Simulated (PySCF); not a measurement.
# AlH2Cl (SMILES [H][Al]([H])[Cl]) at NEVPT2(12,10)/STO-3G, part 2 of 2

PySCF 2.14.0. Earlier steps stand in the parts before.

**3. The triplet, same level**

File run.py:

```python
import numpy
from pyscf import gto, scf, mp, mcscf, mrpt

molecule = gto.M(
    atom=[
    ('Al', (0.049780, 0.082930, -0.002200)),
    ('H', (1.587020, 0.109500, 0.013310)),
    ('H', (-0.651090, 1.451440, -0.019500)),
    ('Cl', (-0.985710, -1.643880, 0.008400)),
],
    spin=2,
    max_memory=1860,
    basis='sto-3g',
    verbose=4,
)

mf = scf.ROHF(molecule)
mf.conv_tol = 1e-10
mf.kernel()
if not mf.converged:
    mf = mf.newton().run(mf.mo_coeff, mf.mo_occ)

pt = mp.MP2(scf.addons.convert_to_uhf(mf)).run()
noons, natorbs = mcscf.addons.make_natural_orbitals(pt)
print('natural occupations', numpy.round(noons[:40], 4))
cas = mcscf.CASSCF(mf, 10, 12)
cas.fix_spin_(ss=2.0)
cas.natorb = True
cas.kernel(natorbs)
e_pt2 = mrpt.NEVPT(cas).kernel()
e_final = cas.e_tot + e_pt2
print('Final energy', e_final)
```

On the command line:

```
$ OMP_NUM_THREADS=1 python run.py
```

The program printed:

```text
PySCF version 2.14.0

[INPUT] num. atoms = 4
[INPUT] num. electrons = 32
[INPUT] charge = 0
[INPUT] spin (= nelec alpha-beta = 2S) = 2
[INPUT] symmetry False subgroup None
[INPUT] Mole.unit = angstrom
[INPUT] Symbol           X                Y                Z      unit          X                Y                Z       unit  Magmom
[INPUT]  1 Al     0.049780000000   0.082930000000  -0.002200000000 AA    0.094070566481   0.156714987510  -0.004157397474 Bohr   0.0
[INPUT]  2 H      1.587020000000   0.109500000000   0.013310000000 AA    2.999033154207   0.206925010640   0.025152254718 Bohr   0.0
[INPUT]  3 H     -0.651090000000   1.451440000000  -0.019500000000 AA   -1.230381782443   2.742824086239  -0.036849659429 Bohr   0.0
[INPUT]  4 Cl    -0.985710000000  -1.643880000000   0.008400000000 AA   -1.862721938245  -3.106482981650   0.015873699446 Bohr   0.0

nuclear repulsion = 73.0114493092243
number of shells = 12
number of NR pGTOs = 60
number of NR cGTOs = 20
basis = sto-3g
ecp = {}

******** <class 'pyscf.scf.rohf.ROHF'> ********
method = ROHF
initial guess = minao
damping factor = 0
level_shift factor = 0
DIIS = <class 'pyscf.scf.diis.CDIIS'>
diis_start_cycle = 1
diis_space = 8
diis_damp = 0
SCF conv_tol = 1e-10
SCF conv_tol_grad = None
SCF max_cycles = 50
direct_scf = True
direct_scf_tol = 1e-13
num. doubly occ = 15  num. singly occ = 2
Set gradient conv threshold to 1e-05
init E= -694.202093633639
  HOMO = 0.201673355165907  LUMO = 0.213483214409167  gap/eV = 0.32136
cycle= 1 E= -694.485958527511  delta_E= -0.284  |g|= 0.188  |ddm|= 1.81
  HOMO = 0.177574447165346  LUMO = 0.38144171354745  gap/eV = 5.54751
cycle= 2 E= -694.496697409289  delta_E= -0.0107  |g|= 0.0848  |ddm|= 0.651
  HOMO = 0.195898572295503  LUMO = 0.401525374981966  gap/eV = 5.59539
cycle= 3 E= -694.507672014922  delta_E= -0.011  |g|= 0.0333  |ddm|= 0.295
  HOMO = 0.186381502903204  LUMO = 0.399664729750706  gap/eV = 5.80373
cycle= 4 E= -694.509533722667  delta_E= -0.00186  |g|= 0.0263  |ddm|= 0.116
  HOMO = 0.183602952353811  LUMO = 0.397590093906841  gap/eV = 5.82289
cycle= 5 E= -694.510364647116  delta_E= -0.000831  |g|= 0.0136  |ddm|= 0.0638
  HOMO = 0.178533955089609  LUMO = 0.394156458434079  gap/eV = 5.86739
cycle= 6 E= -694.510730033425  delta_E= -0.000365  |g|= 0.00355  |ddm|= 0.127
  HOMO = 0.17933122830785  LUMO = 0.394614931266147  gap/eV = 5.85817
cycle= 7 E= -694.510796761338  delta_E= -6.67e-05  |g|= 0.000695  |ddm|= 0.0437
  HOMO = 0.179354872582004  LUMO = 0.394634703791643  gap/eV = 5.85806
cycle= 8 E= -694.510800506975  delta_E= -3.75e-06  |g|= 0.000259  |ddm|= 0.00938
  HOMO = 0.179281993024843  LUMO = 0.394600189106066  gap/eV = 5.85911
cycle= 9 E= -694.51080093805  delta_E= -4.31e-07  |g|= 0.000189  |ddm|= 0.00425
  HOMO = 0.179328860643506  LUMO = 0.394641217247791  gap/eV = 5.85895
cycle= 10 E= -694.510801255762  delta_E= -3.18e-07  |g|= 6.25e-05  |ddm|= 0.00476
  HOMO = 0.179325279120481  LUMO = 0.394640511426686  gap/eV = 5.85903
cycle= 11 E= -694.510801279454  delta_E= -2.37e-08  |g|= 6.36e-05  |ddm|= 0.000622
  HOMO = 0.179317870193325  LUMO = 0.394636816452313  gap/eV = 5.85913
cycle= 12 E= -694.510801223801  delta_E= 5.57e-08  |g|= 3.03e-05  |ddm|= 0.00112
  HOMO = 0.179326086936227  LUMO = 0.394641333563039  gap/eV = 5.85903
cycle= 13 E= -694.510801215601  delta_E= 8.2e-09  |g|= 5.52e-06  |ddm|= 0.000714
  HOMO = 0.179325728525121  LUMO = 0.394641247021827  gap/eV = 5.85903
cycle= 14 E= -694.510801215427  delta_E= 1.74e-10  |g|= 2.29e-06  |ddm|= 0.000158
  HOMO = 0.179325662409176  LUMO = 0.394641252459145  gap/eV = 5.85904
cycle= 15 E= -694.510801215392  delta_E= 3.55e-11  |g|= 3.38e-07  |ddm|= 5.26e-05
  HOMO = 0.179325629929431  LUMO = 0.394641245516496  gap/eV = 5.85904
Extra cycle  E= -694.510801215393  delta_E= -6.82e-13  |g|= 2.28e-07  |ddm|= 1.15e-06
converged SCF energy = -694.510801215393

******** <class 'pyscf.mp.ump2.UMP2'> ********
nocc = (np.int64(17), np.int64(15)), nmo = (20, 20)
E(UMP2) = -694.550128261513  E_corr = -0.0393270461198405
E(SCS-UMP2) = -694.553871728571  E_corr = -0.0430705131787445
E_corr(same-spin) = -0.00475608711353558
E_corr(oppo-spin) = -0.0345709590063049
natural occupations [2.     2.     2.     2.     2.     2.     1.9998 1.9998 1.9997 1.9994
 1.9994 1.9991 1.9959 1.9923 1.9813 1.0018 1.001  0.0185 0.0065 0.0055]

******** <class 'pyscf.mcscf.mc1step.CASSCF'> ********
CAS (7e+5e, 10o), ncore = 10, nvir = 0
max_cycle_macro = 50
max_cycle_micro = 4
conv_tol = 1e-07
conv_tol_grad = None
orbital rotation max_stepsize = 0.02
orbital rotation threshold for CI restart = 0.01
augmented hessian ah_max_cycle = 30
augmented hessian ah_conv_tol = 1e-12
augmented hessian ah_linear dependence = 1e-14
augmented hessian ah_level shift = 1e-08
augmented hessian ah_start_tol = 2.5
augmented hessian ah_start_cycle = 3
augmented hessian ah_grad_trust_region = 3
kf_trust_region = 3
kf_interval = 4
ci_response_space = 4
ci_grad_trust_region = 3
with_dep4 0
natorb = True
canonicalization = True
sorting_mo_energy = False
ao2mo_level = 2
internal_rotation = False
******** <class 'pyscf.fci.addons.SpinPenaltyFCISolver'> ********
max. cycles = 50
conv_tol = 1e-08
davidson only = True
linear dependence = 1e-12
level shift = 0.001
max iter space = 12
nroots = 1
pspace_size = 400
spin = None
CASCI E = -694.572143317298  S^2 = 2.0000000
Set conv_tol_grad to 0.000316228
macro iter   1 (  9 JK    3 micro), CASSCF E = -694.572229247588  dE = -8.59302895e-05  S^2 = 2.0000000
               |grad[o]|=0.0128  |grad[c]|=0.0016  |ddm|=0.00269  |maxRot[o]|=0.0519
macro iter   2 (  9 JK    3 micro), CASSCF E = -694.572220054936  dE =  9.19265176e-06  S^2 = 2.0000000
               |grad[o]|=0.00225  |grad[c]|=0.00141  |ddm|=0.00103  |maxRot[o]|= 0.05
macro iter   3 ( 17 JK    4 micro), CASSCF E = -694.572227625457  dE = -7.57052135e-06  S^2 = 2.0000000
               |grad[o]|=0.000892  |grad[c]|=0.00173  |ddm|=0.000222  |maxRot[o]|=0.021
macro iter   4 (  5 JK    2 micro), CASSCF E = -694.572231883966  dE = -4.25850908e-06  S^2 = 2.0000000
               |grad[o]|=0.000189  |grad[c]|=0.000553  |ddm|=0.000245  |maxRot[o]|=0.0164
macro iter   5 (  4 JK    1 micro), CASSCF E = -694.572237466662  dE = -5.58269574e-06  S^2 = 2.0000000
               |grad[o]|=0.000182  |grad[c]|=0.002  |ddm|=0.000227  |maxRot[o]|=0.0277
macro iter   6 (  3 JK    1 micro), CASSCF E = -694.572239833843  dE = -2.36718085e-06  S^2 = 2.0000000
               |grad[o]|=0.000271  |grad[c]|=0.00125  |ddm|=0.000208  |maxRot[o]|=0.0172
macro iter   7 (  3 JK    1 micro), CASSCF E = -694.572240884967  dE = -1.05112440e-06  S^2 = 2.0000000
               |grad[o]|=0.000188  |grad[c]|=0.000854  |ddm|=0.000131  |maxRot[o]|=0.0117
macro iter   8 (  3 JK    1 micro), CASSCF E = -694.572241289464  dE = -4.04496404e-07  S^2 = 2.0000000
               |grad[o]|=0.000112  |grad[c]|=0.00053  |ddm|=8.03e-05  |maxRot[o]|=0.0072
macro iter   9 (  3 JK    1 micro), CASSCF E = -694.572241438938  dE = -1.49474090e-07  S^2 = 2.0000000
               |grad[o]|=6.55e-05  |grad[c]|=0.000322  |ddm|=4.78e-05  |maxRot[o]|=0.00437
macro iter  10 (  3 JK    1 micro), CASSCF E = -694.572241492259  dE = -5.33209459e-08  S^2 = 2.0000000
               |grad[o]|=3.61e-05  |grad[c]|=0.000191  |ddm|=3.06e-05  |maxRot[o]|=0.00256
1-step CASSCF converged in  10 macro ( 59 JK  18 micro) steps
CASSCF canonicalization
Natural occ [1.99965188 1.99847725 1.98385834 1.98067116 1.93364613 1.00981855
 1.00122482 0.06564972 0.01381696 0.0131852 ]
Natural orbital (expansion on meta-Lowdin AOs) in CAS space
               #1        #2        #3        #4        #5
0 Al 1s         -0.00000   0.00000   0.00000   0.00258   0.00303
0 Al 2s          0.00016   0.00081   0.00000   0.00028  -0.01457
0 Al 3s         -0.00000  -0.00267  -0.00016  -0.41864  -0.50735
0 Al 2px        -0.85685  -0.00286   0.03289  -0.02560   0.00739
0 Al 2py         0.51271  -0.00975  -0.01976  -0.04267   0.01233
0 Al 2pz        -0.01255  -0.20366   0.00048   0.00083   0.00003
0 Al 3px        -0.03774  -0.00017  -0.25234   0.15045  -0.18620
0 Al 3py         0.02259   0.00349   0.15141   0.25059  -0.31049
0 Al 3pz        -0.00055   0.15471  -0.00370  -0.00417  -0.00062
1 H 1s           0.00250  -0.00046  -0.17594  -0.05864  -0.53464
2 H 1s          -0.00250  -0.00046   0.17588  -0.05878  -0.53453
3 Cl 1s         -0.00000  -0.00001  -0.00000  -0.00012   0.00010
3 Cl 2s          0.00000  -0.00004  -0.00000  -0.00173  -0.00103
3 Cl 3s         -0.00009  -0.00540  -0.00003  -0.04952   0.03525
3 Cl 2px        -0.00306   0.00020   0.00805   0.00532  -0.00189
3 Cl 2py         0.00184   0.00006  -0.00482   0.00889  -0.00316
3 Cl 2pz        -0.00004  -0.01150   0.00012   0.00001   0.00001
3 Cl 3px        -0.02444  -0.01021  -0.79079  -0.43825   0.10065
3 Cl 3py         0.01469   0.00660   0.47377  -0.73163   0.16776
3 Cl 3pz        -0.00036   0.96652  -0.01159  -0.00167  -0.00044
               #6        #7        #8        #9        #10
0 Al 1s          0.00000   0.00002  -0.00059  -0.00025   0.00000
0 Al 2s         -0.00000  -0.00011   0.00002   0.00073  -0.00000
0 Al 3s         -0.00001  -0.01143   0.73057   0.15735  -0.00014
0 Al 2px        -0.00401   0.00020  -0.00326   0.01734   0.03049
0 Al 2py         0.00240  -0.00027  -0.00546   0.02886  -0.01831
0 Al 2pz        -0.00006  -0.02459  -0.00034  -0.00021   0.00045
0 Al 3px         0.34708  -0.00826   0.06175  -0.44539  -0.74118
0 Al 3py        -0.20812   0.01034   0.10336  -0.74141   0.44517
0 Al 3pz         0.00511   0.98613   0.01172   0.00615  -0.01087
1 H 1s           0.59533   0.00377  -0.43647   0.14221   0.33834
2 H 1s          -0.59548   0.00379  -0.43643   0.14167  -0.33853
3 Cl 1s         -0.00000   0.00000  -0.00022  -0.00044   0.00000
3 Cl 2s         -0.00000  -0.00007   0.00372   0.00764  -0.00001
3 Cl 3s         -0.00000   0.00154  -0.08398  -0.19569   0.00015
3 Cl 2px         0.00291  -0.00008   0.00324   0.00576  -0.00336
3 Cl 2py        -0.00174  -0.00004   0.00541   0.00961   0.00201
3 Cl 2pz         0.00004   0.00382   0.00002  -0.00005  -0.00005
3 Cl 3px        -0.30578   0.00283  -0.12956  -0.19723   0.12734
3 Cl 3py         0.18336   0.00071  -0.21615  -0.32914  -0.07600
3 Cl 3pz        -0.00449  -0.16303  -0.00113   0.00155   0.00186
<CAS-nat-orb|mo-hf>  11     10      -0.99932725
<CAS-nat-orb|mo-hf>  12     15       0.97874008
<CAS-nat-orb|mo-hf>  13     14      -0.99344223
<CAS-nat-orb|mo-hf>  14     12      -0.54430329
<CAS-nat-orb|mo-hf>  14     13      -0.78500829
<CAS-nat-orb|mo-hf>  15     12      -0.82018465
<CAS-nat-orb|mo-hf>  15     13       0.57174941
<CAS-nat-orb|mo-hf>  16     16       0.99400421
<CAS-nat-orb|mo-hf>  17     17       0.99999694
<CAS-nat-orb|mo-hf>  18     18       0.95657947
<CAS-nat-orb|mo-hf>  19     19      -0.95667711
<CAS-nat-orb|mo-hf>  20     20      -0.99985049
CASSCF energy = -694.572241492259
CASCI E = -694.572241492259  E(CI) = -33.1948557702784  S^2 = 2.0000000

******** <class 'pyscf.mrpt.nevpt2.NEVPT'> ********
NEVPT2 (7e+5e, 10o), ncore = 10, nvir = 0
root = 0
Natural occ [1.99965188 1.99847725 1.98385834 1.98067116 1.93364613 1.00981855
 1.00122482 0.06564972 0.01381696 0.0131852 ]
Natural orbital (expansion on meta-Lowdin AOs) in CAS space
               #1        #2        #3        #4        #5
0 Al 1s         -0.00000   0.00000   0.00000   0.00258   0.00303
0 Al 2s          0.00016   0.00081   0.00000   0.00028  -0.01457
0 Al 3s         -0.00000  -0.00267  -0.00016  -0.41864  -0.50735
0 Al 2px        -0.85685  -0.00286   0.03289  -0.02560   0.00739
0 Al 2py         0.51271  -0.00975  -0.01976  -0.04267   0.01233
0 Al 2pz        -0.01255  -0.20366   0.00048   0.00083   0.00003
0 Al 3px        -0.03774  -0.00017  -0.25234   0.15045  -0.18620
0 Al 3py         0.02259   0.00349   0.15141   0.25059  -0.31049
0 Al 3pz        -0.00055   0.15471  -0.00370  -0.00417  -0.00062
1 H 1s           0.00250  -0.00046  -0.17594  -0.05864  -0.53464
2 H 1s          -0.00250  -0.00046   0.17588  -0.05878  -0.53453
3 Cl 1s         -0.00000  -0.00001  -0.00000  -0.00012   0.00010
3 Cl 2s          0.00000  -0.00004  -0.00000  -0.00173  -0.00103
3 Cl 3s         -0.00009  -0.00540  -0.00003  -0.04952   0.03525
3 Cl 2px        -0.00306   0.00020   0.00805   0.00532  -0.00189
3 Cl 2py         0.00184   0.00006  -0.00482   0.00889  -0.00316
3 Cl 2pz        -0.00004  -0.01150   0.00012   0.00001   0.00001
3 Cl 3px        -0.02444  -0.01021  -0.79079  -0.43825   0.10065
3 Cl 3py         0.01469   0.00660   0.47377  -0.73163   0.16776
3 Cl 3pz        -0.00036   0.96652  -0.01159  -0.00167  -0.00044
               #6        #7        #8        #9        #10
0 Al 1s          0.00000   0.00002  -0.00059  -0.00025   0.00000
0 Al 2s         -0.00000  -0.00011   0.00002   0.00073  -0.00000
0 Al 3s         -0.00001  -0.01143   0.73057   0.15735  -0.00014
0 Al 2px        -0.00401   0.00020  -0.00326   0.01734   0.03049
0 Al 2py         0.00240  -0.00027  -0.00546   0.02886  -0.01831
0 Al 2pz        -0.00006  -0.02459  -0.00034  -0.00021   0.00045
0 Al 3px         0.34708  -0.00826   0.06175  -0.44539  -0.74118
0 Al 3py        -0.20812   0.01034   0.10336  -0.74141   0.44517
0 Al 3pz         0.00511   0.98613   0.01172   0.00615  -0.01087
1 H 1s           0.59533   0.00377  -0.43647   0.14221   0.33834
2 H 1s          -0.59548   0.00379  -0.43643   0.14167  -0.33853
3 Cl 1s         -0.00000   0.00000  -0.00022  -0.00044   0.00000
3 Cl 2s         -0.00000  -0.00007   0.00372   0.00764  -0.00001
3 Cl 3s         -0.00000   0.00154  -0.08398  -0.19569   0.00015
3 Cl 2px         0.00291  -0.00008   0.00324   0.00576  -0.00336
3 Cl 2py        -0.00174  -0.00004   0.00541   0.00961   0.00201
3 Cl 2pz         0.00004   0.00382   0.00002  -0.00005  -0.00005
3 Cl 3px        -0.30578   0.00283  -0.12956  -0.19723   0.12734
3 Cl 3py         0.18336   0.00071  -0.21615  -0.32914  -0.07600
3 Cl 3pz        -0.00449  -0.16303  -0.00113   0.00155   0.00186
<CAS-nat-orb|mo-hf>  11     10      -0.99932725
<CAS-nat-orb|mo-hf>  12     15       0.97874008
<CAS-nat-orb|mo-hf>  13     14      -0.99344223
<CAS-nat-orb|mo-hf>  14     12      -0.54430329
<CAS-nat-orb|mo-hf>  14     13      -0.78500829
<CAS-nat-orb|mo-hf>  15     12      -0.82018465
<CAS-nat-orb|mo-hf>  15     13       0.57174941
<CAS-nat-orb|mo-hf>  16     16       0.99400421
<CAS-nat-orb|mo-hf>  17     17       0.99999694
<CAS-nat-orb|mo-hf>  18     18       0.95657947
<CAS-nat-orb|mo-hf>  19     19      -0.95667711
<CAS-nat-orb|mo-hf>  20     20      -0.99985049
Sr    (-1)',   E = -0.00000000000000
Si    (+1)',   E = -0.00339556677238
Sijrs (0)  ,   E = 0.00000000000000
Sijr  (+1) ,   E = -0.00000000000000
Srsi  (-1) ,   E = -0.00000000000000
Srs   (-2) ,   E = 0.00000000000000
Sij   (+2) ,   E = -0.00207321754109
Sir   (0)' ,   E = -0.00000000000000
Nevpt2 Energy = -0.005468784313476
Final energy -694.5777102765721
```

Wall time 31 s (1 thread of Arm Neoverse N1, shared host); peak memory 0.17 GiB.

**4. Outcome**

This closing draws on all 2 parts.

Level: NEVPT2(12,10)/STO-3G.

```
                                        quantity          value
                           singlet: total energy  -694.88483 Eh
   singlet: dipole moment (Hartree–Fock density)         2.31 D
    singlet: HOMO energy (Hartree–Fock orbitals)       -9.39 eV
    singlet: LUMO energy (Hartree–Fock orbitals)        7.94 eV
  singlet: HOMO–LUMO gap (Hartree–Fock orbitals)       17.34 eV
                           triplet: total energy  -694.57771 Eh
   triplet: dipole moment (Hartree–Fock density)         4.20 D
vertical energy of the triplet above the singlet       8.357 eV
```

What this shows: At this shape the triplet lies 8.36 eV (806 kJ/mol) above the singlet. In a minimal basis such a difference can be off by several eV, whatever the method.
